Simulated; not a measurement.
A nudged elastic band was laid between two geometries of CH5BN (8 atoms, charge 0, multiplicity 2).

All numbers below come from an electronic-structure code, UKS PBE0-D4/def2-SVP.

```yaml
movable_images: 5
climbing_image: yes
spring: 5.0 eV/Å²
optimiser: quadratic models (default)
start_path: through a guess of the saddle point
force_threshold: 0.05 eV/Å
iteration_limit: 60
end_points: relaxed
```

First end point:

```xyz
8
Properties=species:S:1:pos:R:3
C -0.657 0.794 -0.496
B 0.040 -0.605 -0.442
N 0.862 -1.100 0.553
H -1.751 0.676 -0.563
H -0.354 1.342 -1.403
H -0.434 1.431 0.381
H 1.105 -0.573 1.390
H 1.281 -2.021 0.524
```

Last end point:

```xyz
8
Properties=species:S:1:pos:R:3
C -0.605 0.678 -0.498
B 0.274 -0.534 0.015
N 0.978 -0.585 1.157
H -1.645 0.343 -0.647
H -0.239 1.007 -1.484
H -0.603 1.537 0.186
H 1.578 -0.944 1.881
H 0.353 -1.558 -0.665
```

Which bonds break or form, and what moves?

Bonds broken: N3–H8. Bonds formed: B2–H8.

What energy profile does the band end with?

The run converged. The highest image is number 3 of 0 to 6, 1.98 eV above the first end and 1.48 eV above the last; the last end lies 0.50 eV above the first. Neighbouring images differ by up to 1.2 eV, so the band resolves the path poorly. A vibrational analysis at the climbing image gives one clearly imaginary mode, 1792i cm⁻¹: a first-order saddle point.

| image | path coordinate (Å) | energy (eV) | N3–H8 (Å) | B2–H8 (Å) |
| --- | --- | --- | --- | --- |
| 0 | 0.00 | 0.00 | 1.01 | 2.12 |
| 1 | 0.51 | 0.11 | 1.01 | 2.02 |
| 2 | 1.01 | 0.75 | 1.02 | 1.73 |
| 3 | 1.52 | 1.98 | 1.29 | 1.38 |
| 4 | 1.84 | 1.34 | 1.64 | 1.29 |
| 5 | 2.17 | 0.66 | 1.98 | 1.24 |
| 6 | 2.50 | 0.50 | 2.16 | 1.23 |

What is the geometry of the highest image?


```xyz
8
Properties=species:S:1:pos:R:3
C -0.692 0.753 -0.505
B 0.242 -0.424 -0.096
N 1.119 -0.920 0.787
H -1.742 0.421 -0.502
H -0.467 1.101 -1.525
H -0.590 1.605 0.189
H 1.515 -0.872 1.727
H 0.707 -1.721 -0.131
```

The run took 2 min on 2 threads of Intel(R) Xeon(R) CPU @ 2.60GHz (Ice Lake) (shared host), peak memory 0.18 GiB.
